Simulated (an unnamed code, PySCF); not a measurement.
System: C₃H₂O, charge 0, multiplicity 1. 
Coordinates optimised at B3LYP-D3(BJ)/def2-TZVP (unnamed code):
```
C
C 1 1.2916
O 2 1.1666 1 170.49
C 1 1.3200 2 149.68 3 180.00
H 4 1.0867 1 121.51 2 180.00
H 4 1.0886 5 115.78 1 -180.00
```
Charge 0, spin multiplicity 1.
Unstable Hartree-Fock reference: C=C=C=O.

Property: enthalpy of formation at 298 K (from the atomisation energy, B3LYP-D3(BJ)/def2-TZVP harmonic zero-point and thermal terms from PySCF, and the atoms' enthalpies of formation in the G2/97 table; no spin-orbit terms, and no core term in the frozen-core levels), in kcal/mol. Cores are frozen in the correlated levels unless marked. Open shells are spin-unrestricted. Spin-orbit coupling is left out. Non-relativistic. The coupled-cluster limit lacks core correlation, which all-electron functionals hold. Basis-set limits of correlation are two-point, X^-3; Hartree-Fock from the larger set. [CCSD(T)-MP2]/basis is that difference in the basis named.

| level | program | enthalpy of formation at 298 K (kcal/mol) |
|---|---|---|
| HF-D3(BJ)/def2-TZVPD | PySCF + dftd3 | 224.0 |

Task: What does RI-MP2/CBS(aug-cc-pVTZ,aug-cc-pVQZ)+[CCSD(T)-MP2]/aug-cc-pVTZ (unnamed code) give?

Result: 33.9 kcal/mol
